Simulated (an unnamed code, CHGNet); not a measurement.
**1T (CdI2-type) TaS2 (undistorted form, which takes a superstructure on cooling): properties by level of theory**

| level (code) | equilibrium lattice constant a (Å) | lattice parameter c (Å) |
|---|---|---|
| CHGNet 0.3.0 | [?] | [?] |
| PBE (unnamed code) | [?] | 6.831 |
| PBE-D4 (unnamed code) | [?] | [?] |
| PBE0 (unnamed code) | 3.355 | 6.537 |

Task: Fill in the missing entries.

Result: 
- CHGNet 0.3.0, equilibrium lattice constant a (Å): 3.382
- CHGNet 0.3.0, lattice parameter c (Å): 6.497
- PBE (unnamed code), equilibrium lattice constant a (Å): 3.378
- PBE-D4 (unnamed code), equilibrium lattice constant a (Å): 3.342
- PBE-D4 (unnamed code), lattice parameter c (Å): 5.895

Caveats: for a layered or molecular solid the relaxed cell lies over 5 % above the published volume, where the minimum can be shallow (PBE, PBE0, CHGNet); the cell comes from a level without a dispersion term, which matters for the spacing of layers, chains or molecules (PBE, PBE0). The unnamed code's density-functional and Hartree–Fock values are scalar-relativistic unless marked +SOC, with PAW data made under PBE.

Static lattice: no zero-point or thermal effects.
